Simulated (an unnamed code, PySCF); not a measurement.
Wanted: the gas-phase enthalpy of formation of C=C[SiH](C=C)C=C [tris(ethenyl)silane] at 298 K. Reaction (SMILES): C=C[SiH](C=C)C=C [tris(ethenyl)silane] + 3 C (CH4) + 2 [SiH4] (SiH4) -> 3 C=C (C2H4) + 3 C[SiH3] [methylsilane]; bond separation energy.

Structures are relaxed separately at B3LYP-D3(BJ)/def2-TZVP in the unnamed code, one conformer each, not searched for the lowest. Valence correlation only, unless marked. UHF or UKS for open shells. Spin-orbit coupling is left out. Non-relativistic. CBS(X,Y): correlation extrapolated as X^-3; Hartree-Fock from the larger set. [CCSD(T)-MP2]/basis is that difference in the basis named. Thermal terms are rigid-rotor harmonic-oscillator values from B3LYP-D3(BJ) frequencies (PySCF) at 298.15 K and 1 atm. 1 Eh = 627.5095 kcal/mol. PBE is always shown; the other two functionals were drawn at random. The atomisation route leaves out scalar relativity and anharmonic zero-point terms, the atoms' spin-orbit terms, and in the frozen-core level the core correlation. Atomic data: G2/97 table in ASE, which holds older values for B and Si.

Tabulated enthalpies of formation of the partners: C (CH4) -17.8 kcal/mol, ATcT 1.112; C=C (C2H4) 12.6 kcal/mol, ATcT 1.112; C[SiH3] -7.0 kcal/mol, G2/97 table; [SiH4] (SiH4) 8.2 kcal/mol, G2/97 table. G2/97 and CRC values are older and not checked against later work.

```csv
level,computed ΔH of the reaction (kcal/mol),ΔHf by atomisation and measured atoms (kcal/mol)
PBE/def2-TZVPD (unnamed code),5.6,25.2
B3LYP-D3(BJ)/def2-TZVPD (unnamed code + dftd3),8.8,45.9
PBE0-D4/def2-TZVPD (unnamed code + dftd4),7.6,39.7
"RI-MP2/CBS(cc-pV(T+d)Z,cc-pV(Q+d)Z)+[CCSD(T)-MP2]/cc-pV(T+d)Z (unnamed code)",7.7,50.4
```

Derive ΔHf from the reaction at each level, and compare how far the levels part by the two routes.


The partners sum to 53.8 kcal/mol (products minus other reactants), so ΔHf = (53.8 - ΔH):
- PBE/def2-TZVPD: 48.2
- B3LYP-D3(BJ)/def2-TZVPD: 45.0
- PBE0-D4/def2-TZVPD: 46.2
- RI-MP2/CBS(cc-pV(T+d)Z,cc-pV(Q+d)Z)+[CCSD(T)-MP2]/cc-pV(T+d)Z: 46.1
All levels span 3.2 kcal/mol by the reaction and 25.2 by atomisation; without PBE they span 1.2 and 10.7. The target has no sound value in the tables used.
